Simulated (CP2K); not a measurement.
**C2H4ClF (SMILES FCCCl): GFN2-xTB**

What is the vertical electron affinity of C2H4ClF at GFN2-xTB? 

The results are computed with CP2K 2026.2.

5 further runs of the same task are left out: 4 that didn't finish, 1 set aside as unsound or not needed.

## Step 1: The system as given

The species is C2H4ClF (8 atoms), meant as a singlet with charge 0. SMILES: `FCCCl`. The shape is that of a PBE0-D4/def2-TZVP optimisation. This is one conformer, not always the lowest.

Bond lengths: F1–C2 1.375 Å, C2–C3 1.501 Å, C3–Cl4 1.777 Å, C2–H5 1.093 Å, C2–H6 1.097 Å, C3–H7 1.090 Å, C3–H8 1.091 Å. Some angles: F1–C2–C3 110.8°, C2–C3–Cl4 112.2°, F1–C2–H5 108.3°, F1–C2–H6 108.1°, C3–C2–H5 111.1°, C3–C2–H6 109.0°, C2–C3–H7 110.7°, C2–C3–H8 109.7°, Cl4–C3–H7 107.4°, Cl4–C3–H8 107.5°.

## Step 2: A single-point energy at GFN2-xTB

molecule.pdb reads:

```
HETATM    1 F    MOL A   1      -1.337   0.498   1.030  1.00  0.00           F
HETATM    2 C    MOL A   1      -0.144   0.671   0.369  1.00  0.00           C
HETATM    3 C    MOL A   1       0.300  -0.610  -0.276  1.00  0.00           C
HETATM    4 Cl   MOL A   1      -0.759  -1.088  -1.621  1.00  0.00          CL
HETATM    5 H    MOL A   1      -0.274   1.462  -0.374  1.00  0.00           H
HETATM    6 H    MOL A   1       0.610   0.981   1.103  1.00  0.00           H
HETATM    7 H    MOL A   1       0.297  -1.426   0.447  1.00  0.00           H
HETATM    8 H    MOL A   1       1.307  -0.489  -0.678  1.00  0.00           H
END
```

qs.inp reads:

```
&GLOBAL
  PROJECT_NAME qs
  RUN_TYPE ENERGY
  PRINT_LEVEL MEDIUM
&END GLOBAL

&FORCE_EVAL
  METHOD QS
  &DFT
    &QS
      METHOD XTB
      EPS_DEFAULT 1.0E-10
      &XTB
        GFN_TYPE TBLITE
        &TBLITE
          METHOD GFN2
        &END TBLITE
        CHECK_ATOMIC_CHARGES F
      &END XTB
    &END QS
    &POISSON
      PERIODIC NONE
      POISSON_SOLVER ANALYTIC
    &END POISSON
    # self-consistent field
    &SCF
      SCF_GUESS ATOMIC
      EPS_SCF 1.0E-07
      MAX_SCF 150
      ADDED_MOS 4
      &DIAGONALIZATION
        ALGORITHM STANDARD
      &END DIAGONALIZATION
      &MIXING
        METHOD DIRECT_P_MIXING
        ALPHA 0.4
      &END MIXING
    &END SCF
    &PRINT
      &MOMENTS
        PERIODIC F
        REFERENCE COM
        MAX_MOMENT 1
      &END MOMENTS
      &MO ON
        ENERGIES T
        OCCUPATION_NUMBERS T
        NDIGITS 6
        &EACH
          QS_SCF 0
        &END EACH
        ADD_LAST NUMERIC
      &END MO
      &HIRSHFELD OFF
      &END HIRSHFELD
    &END PRINT
  &END DFT
  &SUBSYS
    &CELL
      ABC 12.6 12.9 12.7
      PERIODIC NONE
    &END CELL
    &TOPOLOGY
      COORD_FILE_NAME molecule.pdb
      COORD_FILE_FORMAT PDB
      CONN_FILE_FORMAT OFF
      &CENTER_COORDINATES
      &END CENTER_COORDINATES
    &END TOPOLOGY
  &END SUBSYS
&END FORCE_EVAL
```

Command:

```bash
$ OMP_NUM_THREADS=1 cp2k.psmp -i qs.inp -o qs.out
```

The log of the run:

```text
CP2K| version string:                                       CP2K version 2026.2
[...]
 GLOBAL| Method name                                                        CP2K
[...]
 GLOBAL| Run type                                                         ENERGY
[...]
                             - Atoms:                                          8
[...]
                             - Spherical basis functions:                     25
[...]
 Number of electrons:                                                         26
[...]
  *** SCF run converged in    14 steps ***
[...]
  Fermi energy:                                                -0.20046555640576
[...]
 TB_DIPOLE| Moment [Debye]          2.80452976       0.72641110       0.54914229
 TB_DIPOLE| Derivative [a.u.]       0.00000000       0.00000000       0.00000000
[...]
 ENERGY| Total FORCE_EVAL ( QS ) energy [hartree]            -15.594891681405851
[...]
```

Run time: 0.3 s. Hardware: 1 thread of Arm Neoverse V1, shared host.

## Step 3: The doublet anion, same level

molecule.pdb is that of step 2.

gas.inp reads:

```
&GLOBAL
    PROJECT gas
    RUN_TYPE ENERGY
    PRINT_LEVEL MEDIUM
&END GLOBAL

&FORCE_EVAL
    METHOD QUICKSTEP
    &DFT
        CHARGE -1
        MULTIPLICITY 2
        SPIN_POLARIZED T
        &QS
            METHOD XTB
            EPS_DEFAULT 1.0E-10
            &XTB
                GFN_TYPE TBLITE
                &TBLITE
                    METHOD GFN2
                &END TBLITE
                CHECK_ATOMIC_CHARGES F
            &END XTB
        &END QS
        &POISSON
            PERIODIC NONE
            POISSON_SOLVER ANALYTIC
        &END POISSON
        &SCF
            SCF_GUESS ATOMIC
            EPS_SCF 1.0E-07
            MAX_SCF 150
            ADDED_MOS 4
            &DIAGONALIZATION
                ALGORITHM STANDARD
            &END DIAGONALIZATION
            &MIXING
                METHOD DIRECT_P_MIXING
                ALPHA 0.4
            &END MIXING
            &SMEAR ON
                METHOD FERMI_DIRAC
                ELECTRONIC_TEMPERATURE [K] 300
                FIXED_MAGNETIC_MOMENT 1.0
            &END SMEAR
        &END SCF
        &PRINT
            &MOMENTS
                PERIODIC F
                REFERENCE COM
                MAX_MOMENT 1
            &END MOMENTS
            &MO ON
                ENERGIES T
                OCCUPATION_NUMBERS T
                NDIGITS 6
                &EACH
                    QS_SCF 0
                &END EACH
                ADD_LAST NUMERIC
            &END MO
            &HIRSHFELD OFF
            &END HIRSHFELD
        &END PRINT
    &END DFT
    &SUBSYS
        &CELL
            ABC 12.6 12.9 12.7
            PERIODIC NONE
        &END CELL
        &TOPOLOGY
            COORD_FILE_NAME molecule.pdb
            COORD_FILE_FORMAT PDB
            CONN_FILE_FORMAT OFF
            &CENTER_COORDINATES
            &END CENTER_COORDINATES
        &END TOPOLOGY
    &END SUBSYS
&END FORCE_EVAL
```

Command:

```bash
$ OMP_NUM_THREADS=1 cp2k.psmp -i gas.inp > gas.out 2>&1
```

The log of the run:

```text
CP2K| version string:                                       CP2K version 2026.2
[...]
 GLOBAL| Method name                                                        CP2K
[...]
 GLOBAL| Run type                                                         ENERGY
[...]
                             - Atoms:                                          8
[...]
                             - Spherical basis functions:                     25
[...]
 Number of electrons:                                                         14
[...]
  *** SCF run converged in    17 steps ***
[...]
  Fermi energy:                                                 0.10979364847177
[...]
 TB_DIPOLE| Moment [Debye]          0.51214543       2.12923345       1.76394998
 TB_DIPOLE| Derivative [a.u.]       0.00000000       0.00000000       0.00000000
[...]
 ENERGY| Total FORCE_EVAL ( QS ) energy [hartree]            -15.653083087056860
[...]
```

Wall time 0.34 s (1 thread of Arm Neoverse V1, shared host).

## Step 4: What came out

Level: GFN2-xTB.

```
                                                  quantity          value
                             singlet C2H4ClF: total energy   -15.59489 Eh
singlet C2H4ClF: dipole moment (from atomic charges alone)         2.95 D
                              singlet C2H4ClF: HOMO energy      -11.47 eV
                              singlet C2H4ClF: LUMO energy       -4.56 eV
                            singlet C2H4ClF: HOMO–LUMO gap        6.91 eV
                        singlet C2H4ClF: dispersion energy   -8.92 kJ/mol
                               doublet anion: total energy   -15.65308 Eh
         doublet anion: HOMO energy (highest over α and β)        1.45 eV
          doublet anion: LUMO energy (lowest over α and β)        1.96 eV
                          doublet anion: dispersion energy  -11.56 kJ/mol
         vertical electron affinity (to the doublet anion)       1.583 eV
```

What this shows: A minimal valence basis can't be trusted even for the sign of an electron affinity. xTB total energies overstate such differences by several eV unless an empirical shift is taken off; none is applied here. The dipole (singlet C2H4ClF) comes from point charges on the atoms alone, without atomic dipoles, so it is partial. The HOMO (doublet anion) lies at positive energy, 1.45 eV: the electron is unbound at this level or held by a compact basis; values depend on the basis.
